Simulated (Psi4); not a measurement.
# UBLYP/def2-SVPD run of CH5B− (SMILES [BH2-]C)

Aim: the vertical ionisation energy of CH5B− at UBLYP/def2-SVPD, from 2 runs. 

The calculation is run with Psi4 1.11.

## (1) The molecule

The species is CH5B− (7 atoms), meant as a doublet with charge -1. SMILES: `[BH2-]C`. The coordinates come from a GFN2-xTB relaxation.

Bond lengths: B1–C2 1.642 Å, B1–H3 1.245 Å, B1–H4 1.245 Å, C2–H5 1.102 Å, C2–H6 1.114 Å, C2–H7 1.102 Å. Angles: B1–C2–H5 112.7°, B1–C2–H6 114.9°, B1–C2–H7 112.6°, C2–B1–H3 113.3°, C2–B1–H4 113.3°, H5–C2–H6 104.9°, H5–C2–H7 105.8°, H6–C2–H7 104.9°, H3–B1–H4 112.0°.

## (2) Energy and forces at UBLYP/def2-SVPD

Input file job.dat:

```
memory 1600 mb

molecule {
  -1 2
  B     -0.69470112    -1.65668510     0.56013372
  C      0.24539983     1.24330751    -0.02065471
  H      1.07035977    -3.12197874     1.08262410
  H     -2.09995816    -2.53245977    -1.11038417
  H      1.34890541     2.05985817     1.54555031
  H      1.47279585     1.45552375    -1.71776105
  H     -1.34282049     2.55245308    -0.33950820
  units bohr
  symmetry c1
}

set {
  basis                def2-SVPD
  reference            uks
  puream               true
  e_convergence        1e-09
  d_convergence        1e-08
  scf_type             pk
  dft_radial_points    99
  dft_spherical_points 590
  maxiter              200
}

E, wfn = gradient('blyp', return_wfn=True)
```

On the command line:

```sh
$ psi4 -n 1 job.dat job.out
```

job.out:

```text
Psi4 1.11 release

gradient() will perform analytic gradient computation.

   => Loading Basis Set <=

    Name: DEF2-SVPD
    Role: ORBITAL
    Keyword: BASIS

         ---------------------------------------------------------
                                   SCF
                              UKS Reference
                        1 Threads,   1525 MiB Core
         ---------------------------------------------------------

  ==> Geometry <==

    Molecular point group: c1
    Full point group: C1

    Geometry (in Bohr), charge = -1, multiplicity = 2:

       Center              X                  Y                   Z               Mass
    ------------   -----------------  -----------------  -----------------  -----------------
         B           -0.543156784152    -1.553198714257     0.368496395009    11.009305360000
         C            0.396944165848     1.346793895743    -0.212292034991    12.000000000000
         H            1.221904105848    -3.018492354257     0.890986775009     1.007825032230
         H           -1.948413824152    -2.428973384257    -1.302021494991     1.007825032230
         H            1.500449745848     2.163344555743     1.353912985009     1.007825032230
         H            1.624340185848     1.559010135743    -1.909398374991     1.007825032230
         H           -1.191276154152     2.655939465743    -0.531145524991     1.007825032230

  Running in c1 symmetry.

  Rotational constants: A =      2.99469  B =      0.65663  C =      0.61408 [cm^-1]
  Rotational constants: A =  89778.43516  B =  19685.12939  C =  18409.54961 [MHz]
  Nuclear repulsion =   30.809888857189609

  Charge       = -1
  Multiplicity = 2
  Electrons    = 17
  Nalpha       = 9
  Nbeta        = 8

  ==> Algorithm <==

  SCF Algorithm Type is PK.
  DIIS enabled.
  MOM disabled.
  Fractional occupation disabled.
  Guess Type is SAD.
  Energy threshold   = 1.00e-09
  Density threshold  = 1.00e-08
  Integral threshold = 1.00e-12

  ==> Primary Basis <==

  Basis Set: DEF2-SVPD
    Blend: DEF2-SVPD
    Number of shells: 36
    Number of basis functions: 80
    Number of Cartesian functions: 84
    Spherical Harmonics?: true
    Max angular momentum: 2

  ==> DFT Potential <==

   => LibXC <=

    Version 7.1.2

   => Composite Functional: BLYP <=

    BLYP GGA Exchange-Correlation Functional

    Deriv               =              1
    GGA                 =           TRUE
    Meta                =          FALSE

    Exchange Hybrid     =          FALSE
    MP2 Hybrid          =          FALSE

   => Exchange Functionals <=

    1.0000     XC_GGA_X_B88

   => Correlation Functionals <=

    1.0000     XC_GGA_C_LYP

   => LibXC Density Thresholds  <==

    XC_GGA_C_LYP:  1.00E-14
    XC_GGA_X_B88:  1.00E-15

   => Molecular Quadrature <=

    Radial Scheme          =       TREUTLER
    Pruning Scheme         =           NONE
    Nuclear Scheme         =       TREUTLER

    Blocking Scheme        =         OCTREE
    BS radius alpha        =              1
    Pruning alpha          =              1
    Radial Points          =             99
    Spherical Points       =            590
    Total Points           =         392584
    Total Blocks           =           2809
    Max Points             =            256
    Max Functions          =             80
    Weights Tolerance      =       1.00E-15

  ==> Integral Setup <==

  Using in-core PK algorithm.
   Calculation information:
      Number of atoms:                   7
      Number of AO shells:              36
      Number of primitives:             58
      Number of atomic orbitals:        84
      Number of basis functions:        80

      Integral cutoff                 1.00e-12
      Number of threads:                 1

  Performing in-core PK
  Using 10500840 doubles for integral storage.
  We computed 222106 shell quartets total.
  Whereas there are 222111 unique shell quartets.

  ==> DiskJK: Disk-Based J/K Matrices <==

    J tasked:                  Yes
    K tasked:                   No
    wK tasked:                  No
    Memory [MiB]:              312
    Schwarz Cutoff:          1E-12

  Cached 50.0% of DFT collocation blocks in 0.443 [GiB].

  Minimum eigenvalue in the overlap matrix is 4.9133100326E-04.
  Reciprocal condition number of the overlap matrix is 5.8340600705E-05.
    Using symmetric orthogonalization.

  ==> Pre-Iterations <==

  SCF Guess: Superposition of Atomic Densities via on-the-fly atomic UHF (no occupation information).

   -------------------------
    Irrep   Nso     Nmo
   -------------------------
     A         80      80
   -------------------------
    Total      80      80
   -------------------------

  ==> Iterations <==

                        Total Energy        Delta E     RMS |[F,P]|

   @UKS iter SAD:   -65.20886536774105   -6.52089e+01   0.00000e+00
   @UKS iter   1:   -65.26994994056984   -6.10846e-02   1.13045e-02 ADIIS/DIIS
   @UKS iter   2:   -62.82363617984073    2.44631e+00   2.11298e-02 ADIIS/DIIS
   @UKS iter   3:   -65.80115420159956   -2.97752e+00   1.53738e-03 ADIIS/DIIS
   @UKS iter   4:   -65.80668912113143   -5.53492e-03   1.29254e-03 ADIIS/DIIS
   @UKS iter   5:   -65.81363842373189   -6.94930e-03   3.82537e-04 ADIIS/DIIS
   @UKS iter   6:   -65.81428715953300   -6.48736e-04   4.40693e-05 DIIS
   @UKS iter   7:   -65.81429814463085   -1.09851e-05   8.68676e-06 DIIS
   @UKS iter   8:   -65.81429843706131   -2.92430e-07   2.85354e-06 DIIS
   @UKS iter   9:   -65.81429847704509   -3.99838e-08   5.47601e-07 DIIS
   @UKS iter  10:   -65.81429847878587   -1.74079e-09   7.06830e-08 DIIS
   @UKS iter  11:   -65.81429847882480   -3.89235e-11   2.16502e-08 DIIS
   @UKS iter  12:   -65.81429847882784   -3.04112e-12   3.53958e-09 DIIS
  Energy and wave function converged.

  ==> Post-Iterations <==

   Electrons on quadrature grid:
      Nalpha   =    8.9999997292 ; deviation = -2.708e-07
      Nbeta    =    7.9999997549 ; deviation = -2.451e-07
      Ntotal   =   16.9999994841 ; deviation = -5.159e-07

   @Spin Contamination Metric:   2.057050605E-03
   @S^2 Expected:                7.500000000E-01
   @S^2 Observed:                7.520570506E-01
   @S   Expected:                5.000000000E-01
   @S   Observed:                5.000000000E-01

    Orbital Energies [Eh]
    ---------------------

    Alpha Occupied:

       1A     -9.700292     2A     -6.278247     3A     -0.400877
       4A     -0.182448     5A     -0.144692     6A     -0.140089
       7A     -0.044693     8A     -0.030174     9A      0.110613

    Alpha Virtual:

      10A      0.164666    11A      0.185653    12A      0.245688
      13A      0.246677    14A      0.262984    15A      0.265537
      16A      0.281134    17A      0.289827    18A      0.304791
      19A      0.339729    20A      0.342750    21A      0.357123
      22A      0.358252    23A      0.373371    24A      0.432983
      25A      0.439890    26A      0.464307    27A      0.470873
      28A      0.480911    29A      0.492212    30A      0.503107
      31A      0.508570    32A      0.527224    33A      0.527829
      34A      0.548299    35A      0.559060    36A      0.566539
      37A      0.575714    38A      0.609053    39A      0.642283
      40A      0.646819    41A      0.651298    42A      0.680559
      43A      0.711428    44A      0.756210    45A      0.772362
      46A      0.787647    47A      0.998108    48A      1.024656
      49A      1.042860    50A      1.096075    51A      1.100357
      52A      1.135934    53A      1.188513    54A      1.213419
      55A      1.293377    56A      1.430327    57A      1.435304
      58A      1.549136    59A      1.705893    60A      1.706678
      61A      1.742083    62A      1.744013    63A      1.822129
      64A      1.933227    65A      2.021712    66A      2.043805
      67A      2.045298    68A      2.047371    69A      2.150935
      70A      2.184865    71A      2.330082    72A      2.372687
      73A      2.548715    74A      2.587483    75A      2.624233
      76A      2.721221    77A      2.822511    78A      2.872103
      79A      3.187556    80A      3.214068

    Beta Occupied:

       1A     -9.700511     2A     -6.271560     3A     -0.399107
       4A     -0.169545     5A     -0.143734     6A     -0.135915
       7A     -0.040745     8A     -0.025620

    Beta Virtual:

       9A      0.156533    10A      0.174775    11A      0.195271
      12A      0.245183    13A      0.249211    14A      0.268531
      15A      0.269198    16A      0.286940    17A      0.292916
      18A      0.319611    19A      0.344456    20A      0.344935
      21A      0.359413    22A      0.363902    23A      0.388690
      24A      0.440490    25A      0.452131    26A      0.470420
      27A      0.472716    28A      0.489799    29A      0.497590
      30A      0.507153    31A      0.509577    32A      0.527378
      33A      0.537447    34A      0.552695    35A      0.568085
      36A      0.574774    37A      0.587063    38A      0.621342
      39A      0.646921    40A      0.654187    41A      0.656397
      42A      0.683190    43A      0.732333    44A      0.775589
      45A      0.778711    46A      0.797708    47A      1.000957
      48A      1.029700    49A      1.043697    50A      1.099068
      51A      1.104269    52A      1.142633    53A      1.191392
      54A      1.217372    55A      1.297901    56A      1.456063
      57A      1.461057    58A      1.595466    59A      1.709416
      60A      1.720189    61A      1.745575    62A      1.747404
      63A      1.824808    64A      1.937931    65A      2.028024
      66A      2.048211    67A      2.050867    68A      2.055829
      69A      2.157930    70A      2.193196    71A      2.336848
      72A      2.378494    73A      2.551530    74A      2.590299
      75A      2.628068    76A      2.727905    77A      2.829845
      78A      2.875141    79A      3.190587    80A      3.214946

    Final Occupation by Irrep:
              A
    DOCC [     8 ]
    SOCC [     1 ]
    NA   [     9 ]
    NB   [     8 ]

  @UKS Final Energy:   -65.81429847882784

   => Energetics <=

    Nuclear Repulsion Energy =             30.8098888571896090
    One-Electron Energy =                -151.3443316514351409
    Two-Electron Energy =                  66.1179743985480286
    DFT Exchange-Correlation Energy =     -11.3978300831303283
    Empirical Dispersion Energy =           0.0000000000000000
    VV10 Nonlocal Energy =                  0.0000000000000000
    Total Energy =                        -65.8142984788278369

  UHF NO Occupations:
  HONO-2 :    7  A 1.9998190
  HONO-1 :    8  A 1.9993790
  HONO-0 :    9  A 1.0000000
  LUNO+0 :   10  A 0.0006210
  LUNO+1 :   11  A 0.0001810
  LUNO+2 :   12  A 0.0001506
  LUNO+3 :   13  A 0.0000716

Computation Completed

Properties will be evaluated at   0.000000,   0.000000,   0.000000 [a0]

Properties computed using the SCF density matrix

 Multipole Moments:

 ------------------------------------------------------------------------------------
     Multipole            Electronic (a.u.)      Nuclear  (a.u.)        Total (a.u.)
 ------------------------------------------------------------------------------------

 L = 1.  Multiply by 2.5417464519 to convert [e a0] to [Debye]
 Dipole X            :         -0.2572253            0.8728851            0.6156599
 Dipole Y            :          0.1213630            1.2455982            1.3669612
 Dipole Z            :          0.4058052           -0.9289359           -0.5231307
 Magnitude           :                                                    1.5878557

 ------------------------------------------------------------------------------------

	total time  =         16 seconds =       0.27 minutes

         ------------------------------------------------------------
                                   SCF GRAD
         ------------------------------------------------------------

  ==> Geometry <==

    Molecular point group: c1
    Full point group: C1

    Geometry (in Bohr), charge = -1, multiplicity = 2:

       Center              X                  Y                   Z               Mass
    ------------   -----------------  -----------------  -----------------  -----------------
         B           -0.543156784152    -1.553198714257     0.368496395009    11.009305360000
         C            0.396944165848     1.346793895743    -0.212292034991    12.000000000000
         H            1.221904105848    -3.018492354257     0.890986775009     1.007825032230
         H           -1.948413824152    -2.428973384257    -1.302021494991     1.007825032230
         H            1.500449745848     2.163344555743     1.353912985009     1.007825032230
         H            1.624340185848     1.559010135743    -1.909398374991     1.007825032230
         H           -1.191276154152     2.655939465743    -0.531145524991     1.007825032230

  Nuclear repulsion =   30.809888857189609

  ==> Basis Set <==

  Basis Set: DEF2-SVPD
    Blend: DEF2-SVPD
    Number of shells: 36
    Number of basis functions: 80
    Number of Cartesian functions: 84
    Spherical Harmonics?: true
    Max angular momentum: 2

  ==> DirectJKGrad: Integral-Direct SCF Gradients <==

    Gradient:                    1
    J tasked:                  Yes
    K tasked:                   No
    wK tasked:                  No
    Integrals threads:           1
    Schwarz Cutoff:          1E-12

  ==> DFT Potential <==

   => LibXC <=

    Version 7.1.2

   => Composite Functional: BLYP <=

    BLYP GGA Exchange-Correlation Functional

    Deriv               =              1
    GGA                 =           TRUE
    Meta                =          FALSE

    Exchange Hybrid     =          FALSE
    MP2 Hybrid          =          FALSE

   => Exchange Functionals <=

    1.0000     XC_GGA_X_B88

   => Correlation Functionals <=

    1.0000     XC_GGA_C_LYP

   => LibXC Density Thresholds  <==

    XC_GGA_C_LYP:  1.00E-14
    XC_GGA_X_B88:  1.00E-15

   => Molecular Quadrature <=

    Radial Scheme          =       TREUTLER
    Pruning Scheme         =           NONE
    Nuclear Scheme         =       TREUTLER

    Blocking Scheme        =         OCTREE
    BS radius alpha        =              1
    Pruning alpha          =              1
    Radial Points          =             99
    Spherical Points       =            590
    Total Points           =         392584
    Total Blocks           =           2809
    Max Points             =            256
    Max Functions          =             80
    Weights Tolerance      =       1.00E-15

  -Total Gradient:
     Atom            X                  Y                   Z
    ------   -----------------  -----------------  -----------------
       1       -0.008351891117    -0.001989214535     0.011360916624
       2        0.006020990346     0.006688695438    -0.006763075273
       3        0.002939598184     0.000716488399    -0.002866754378
       4        0.001893466113     0.000977803123    -0.003529608301
       5       -0.004401458200    -0.003405011166    -0.006128883351
       6       -0.004249704665     0.002356468181     0.006679936994
       7        0.006148905267    -0.005345288543     0.001247606994

	total time  =          3 seconds =       0.05 minutes

    Psi4 run time: 0:00:18.24
```

Run time: 19 s. Hardware: 1 thread of AMD EPYC 9R45 (Zen 5), shared host; peak memory 0.76 GiB.

(Part 1 of 2 ends here.)
